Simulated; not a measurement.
in.yaml

```yaml
crystal:
  periodic: [false, false, false]
  atoms:
    - {symbol: Na, position_ang: [0.000000, 0.000000, 0.293244]}
    - {symbol: H, position_ang: [0.000000, -0.566558, -3.344254]}
    - {symbol: H, position_ang: [0.000000, 0.566558, -3.344254]}
basis:
  gaussian: {orbitals: def2-TZVP}
total_charge: 1
magnetization: {spin_polarized: false}
correlation: {method: mp2, electrons: all}
output: {forces: true}
```

```sh
$ dft run in.yaml --threads 1 --pin off --events-out ev --progress --plain --max-ram 2393MiB
```

The program prints:

```
387 factors; integrals over basis functions are off by at most 9.9e-4 eV
mean field evaluation 1: about -4428.5717 eV, gradient 3.2e0 eV
mean field evaluation 2: about -4428.5706 eV, gradient 3.2e0 eV
mean field evaluation 4: about -4428.6075 eV, gradient 1.1e-1 eV
mean field evaluation 8: about -4428.6076 eV, gradient 3.0e-6 eV
mean field -4428.60756215 eV, -162.7483260909 hartree, gradient 3.1e-6 eV, S^2 0.000000; 0 other end points of the search recorded, 0 dependent functions left out
reference -4428.60756215 eV, -162.7483260909 hartree; 6, 6 occupied and 38, 38 virtual orbitals, 387 factors
second order -5.19285073 eV of doubles, -0.00000000 eV of singles
the calculation of the forces begins
Total energy: -4433.80041288 eV, -162.9391598355 hartree
Atom 0 at     0.000000     0.000000     0.293244 Å, force     0.000000    -0.000000    -0.084943 eV/Å
Atom 1 at     0.000000    -0.566558    -3.344254 Å, force    -0.000000     5.129554     0.042472 eV/Å
Atom 2 at     0.000000     0.566558    -3.344254 Å, force     0.000000    -5.129554     0.042472 eV/Å
Dipole moment:     0.000000    -0.000000     0.508250 e Å
```

Forces (eV/Å):
```
Na   0.000  0.000 -0.085
H    0.000  5.130  0.042
H    0.000 -5.130  0.042
```

Ran on 1 thread of AMD EPYC 7B13, shared host: 0.24 s wall, 0.09 GiB peak host memory.
